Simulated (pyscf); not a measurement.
`[CH3][In]` [singlet] + `[OH][SiH3]` → `[SiH3][O][In]` [singlet] + `[CH4]`, a four-centre exchange (singlet surface; C–In, H–O broken, In–O, C–H formed). Optimised with ωB97X-D3(BJ)/def2-SVP in PySCF. Energies in kcal/mol from the separated reactants.

Small-basis levels: PySCF, no dispersion term, spherical d functions. 

Q: Quick B3LYP/6-31G*+LANL2DZ single points give ΔE‡ = -2.9 kcal/mol and ΔE = -49.3 kcal/mol. What does ωB97M-D3(BJ)/def2-TZVP give, and how far is the quick result from it?

A: ωB97M-D3(BJ)/def2-TZVP gives ΔE‡ = 1.0 kcal/mol and ΔE = -38.8 kcal/mol. B3LYP/6-31G*+LANL2DZ lies 3.9 kcal/mol under it in the barrier and 10.5 kcal/mol under it in the reaction energy, so on this step it does not hold to within 3.0 kcal/mol. At B3LYP/6-31G*+LANL2DZ this geometry lies under the separated reactants. Since a bound adduct comes before the saddle, that alone does not mean that the step has no barrier. ωB97M-D3(BJ)/def2-TZVP has limits of its own. On the reactant side the descent ends in a bound adduct (not fully relaxed), 8.5 kcal/mol under the separated species and 8.4 kcal/mol under the saddle at ωB97X-D3(BJ)/def2-TZVP. This is the saddle that the search found; another between the same sides may lie lower. In the def2 sets elements past Kr carry core potentials, without spin-orbit coupling.
